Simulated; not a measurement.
Born–Oppenheimer molecular dynamics of C$_{2}$H$_{2}$N$_{2}$ (6 atoms, charge 0, multiplicity 1). It starts from a relaxed structure.

Theory: RKS PBE0-D4/def2-SVP.

```yaml
ensemble: NVT, Nosé–Hoover chain
time_step: 0.5 fs
steps_asked: 250
set_temperature: 100 K
thermostat: time constant 50 fs, chain length 5
seed: 734263
```

Frames 1 fs apart, positions in Å, forces in eV/Å.

Velocities at 75.0 fs (Å/ps):

```
C -1.95 -0.43 0.16
N 0.92 1.65 0.02
C 3.52 -0.59 2.12
N -2.01 -0.82 -1.22
H -8.47 2.22 -6.78
H 4.88 -1.66 -3.62
```

```xyz
6
Properties=species:S:1:pos:R:3:forces:R:3 time_fs=75.0 energy_less_start_eV=0.059 T=56
C -0.396 0.854 -0.203 -0.69 -0.20 -0.17
N -0.533 -0.416 -0.170 -0.06 0.39 -0.46
C 0.443 -1.239 0.183 1.72 -1.97 1.36
N 1.206 -2.072 0.554 -1.68 1.91 -1.01
H 0.514 1.366 0.124 0.24 0.18 -0.03
H -1.252 1.464 -0.575 0.46 -0.31 0.31
6
Properties=species:S:1:pos:R:3:forces:R:3 time_fs=76.0 energy_less_start_eV=0.040 T=94
C -0.398 0.853 -0.203 -0.56 -0.22 -0.17
N -0.532 -0.414 -0.170 0.05 0.10 -0.39
C 0.447 -1.240 0.186 1.15 -1.38 1.09
N 1.203 -2.072 0.552 -1.26 1.47 -0.80
H 0.507 1.369 0.117 0.38 0.23 0.04
H -1.245 1.461 -0.577 0.24 -0.20 0.23
6
Properties=species:S:1:pos:R:3:forces:R:3 time_fs=77.0 energy_less_start_eV=0.024 T=127
C -0.400 0.853 -0.203 -0.18 -0.23 -0.08
N -0.531 -0.412 -0.171 0.18 -0.25 -0.30
C 0.453 -1.243 0.189 0.30 -0.48 0.68
N 1.200 -2.071 0.550 -0.60 0.76 -0.48
H 0.504 1.374 0.111 0.39 0.21 0.07
H -1.236 1.456 -0.577 -0.09 -0.02 0.11
6
Properties=species:S:1:pos:R:3:forces:R:3 time_fs=78.0 energy_less_start_eV=0.023 T=130
C -0.403 0.852 -0.203 0.34 -0.18 0.06
N -0.530 -0.410 -0.171 0.31 -0.60 -0.20
C 0.458 -1.246 0.193 -0.69 0.60 0.20
N 1.196 -2.070 0.548 0.20 -0.11 -0.08
H 0.504 1.382 0.105 0.27 0.11 0.05
H -1.228 1.451 -0.576 -0.43 0.18 -0.03
6
Properties=species:S:1:pos:R:3:forces:R:3 time_fs=79.0 energy_less_start_eV=0.039 T=101
C -0.406 0.851 -0.203 0.81 -0.03 0.18
N -0.529 -0.409 -0.172 0.42 -0.90 -0.11
C 0.463 -1.248 0.198 -1.64 1.64 -0.27
N 1.192 -2.069 0.545 0.99 -1.00 0.30
H 0.506 1.390 0.099 0.07 -0.03 0.01
H -1.224 1.447 -0.575 -0.66 0.31 -0.12
6
Properties=species:S:1:pos:R:3:forces:R:3 time_fs=80.0 energy_less_start_eV=0.058 T=66
C -0.408 0.850 -0.203 1.04 0.22 0.20
N -0.527 -0.408 -0.173 0.48 -1.08 -0.02
C 0.466 -1.249 0.202 -2.34 2.42 -0.64
N 1.189 -2.068 0.543 1.60 -1.69 0.60
H 0.509 1.398 0.094 -0.12 -0.16 -0.03
H -1.225 1.447 -0.575 -0.67 0.29 -0.12
6
Properties=species:S:1:pos:R:3:forces:R:3 time_fs=81.0 energy_less_start_eV=0.064 T=56
C -0.409 0.849 -0.203 0.96 0.52 0.11
N -0.525 -0.408 -0.174 0.48 -1.13 0.04
C 0.468 -1.248 0.205 -2.60 2.71 -0.81
N 1.187 -2.069 0.541 1.87 -1.99 0.73
H 0.512 1.405 0.088 -0.25 -0.25 -0.04
H -1.234 1.449 -0.577 -0.46 0.13 -0.02
6
Properties=species:S:1:pos:R:3:forces:R:3 time_fs=82.0 energy_less_start_eV=0.053 T=78
C -0.409 0.848 -0.203 0.64 0.76 -0.07
N -0.523 -0.409 -0.175 0.41 -1.01 0.07
C 0.468 -1.245 0.208 -2.35 2.42 -0.75
N 1.186 -2.071 0.540 1.71 -1.80 0.67
H 0.512 1.410 0.082 -0.28 -0.28 -0.03
H -1.246 1.452 -0.578 -0.12 -0.10 0.11
6
Properties=species:S:1:pos:R:3:forces:R:3 time_fs=83.0 energy_less_start_eV=0.034 T=115
C -0.409 0.848 -0.202 0.19 0.85 -0.26
N -0.520 -0.411 -0.176 0.27 -0.72 0.06
C 0.466 -1.240 0.211 -1.64 1.60 -0.50
N 1.186 -2.074 0.538 1.19 -1.19 0.45
H 0.509 1.412 0.076 -0.21 -0.24 0.01
H -1.260 1.455 -0.579 0.20 -0.30 0.24
6
Properties=species:S:1:pos:R:3:forces:R:3 time_fs=84.0 energy_less_start_eV=0.021 T=141
C -0.409 0.849 -0.202 -0.25 0.74 -0.42
N -0.518 -0.413 -0.176 0.07 -0.31 0.03
C 0.462 -1.234 0.213 -0.64 0.47 -0.13
N 1.188 -2.078 0.538 0.45 -0.32 0.13
H 0.504 1.411 0.069 -0.05 -0.14 0.07
H -1.272 1.454 -0.577 0.43 -0.43 0.31
6
Properties=species:S:1:pos:R:3:forces:R:3 time_fs=85.0 energy_less_start_eV=0.022 T=141
C -0.409 0.851 -0.203 -0.57 0.45 -0.51
N -0.515 -0.415 -0.177 -0.17 0.16 -0.02
C 0.458 -1.227 0.215 0.42 -0.74 0.26
N 1.189 -2.082 0.537 -0.31 0.58 -0.18
H 0.499 1.410 0.064 0.13 -0.02 0.14
H -1.280 1.450 -0.572 0.50 -0.43 0.31
6
Properties=species:S:1:pos:R:3:forces:R:3 time_fs=86.0 energy_less_start_eV=0.035 T=118
C -0.409 0.852 -0.203 -0.67 0.05 -0.50
N -0.512 -0.417 -0.178 -0.39 0.62 -0.07
C 0.455 -1.221 0.217 1.34 -1.79 0.58
N 1.190 -2.086 0.536 -0.94 1.34 -0.43
H 0.495 1.408 0.059 0.28 0.09 0.19
H -1.283 1.442 -0.564 0.39 -0.31 0.23
```

Of the whole run (125 fs, mean temperature of the second half 90 K): The conserved energy stayed within 0.14 meV per atom of its start (net change 0.081 meV per atom), so the integration is sound. The mean temperature of the second half is 10 % below the set value. A run of 0.12 ps of so small a system gives no equilibrium averages.

The run took 7.1 min on 1 thread of Intel(R) Xeon(R) Processor @ 2.70GHz, on a shared host, peak memory 0.12 GiB.
